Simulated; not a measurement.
CeO₂ (fluorite, space group No. 225), r²SCAN in a plane-wave PAW code, all energies at zero smearing, with the estimated change up to a 700 eV cutoff added, with one set of potentials and settings (totals compare only within such a set). Cell of 3 atoms (1 Ce, 2 O): -7732.829 eV.

```
element                            reference phase  E (eV/atom)
-------  -----------------------------------------  -----------
Ce                      Fm-3m, 1 atoms in the cell   -6589.7028
O        C2/m, 4 atoms in the cell, spin-polarised    -566.0281
```

Formation energy per atom, worked out: (-7732.829 − 1×(-6589.7028) − 2×(-566.0281))/3 = -3.690 eV/atom (-356 kJ per mol of atoms), at 0 K, without zero-point energy or fitted corrections.

Measured, for comparison: ΔH_f (eV/atom) -3.76 [room temperature; 298 K; as given in CRC Handbook of Chemistry and Physics, Standard Thermodynamic Properties of Chemical Substances] against -3.69. The calculation is for a static lattice.

The r²SCAN relaxation started from a brookite-type cell and ended in the more symmetric fluorite structure; phonons on a q-mesh show no instability. The workflow began spin-polarised and lost its moments. The volume moved by -22 % from the start of the relaxation. The fcc Ce reference is in a non-magnetic state. The 4f shell is in the valence. No Hubbard U is applied. The references are the lowest solids computed at this level, not always the standard phases (solids in place of the gases). Spin–orbit coupling is left out wherever it is not named.

Potentials: the later of the program's two PAW sets.
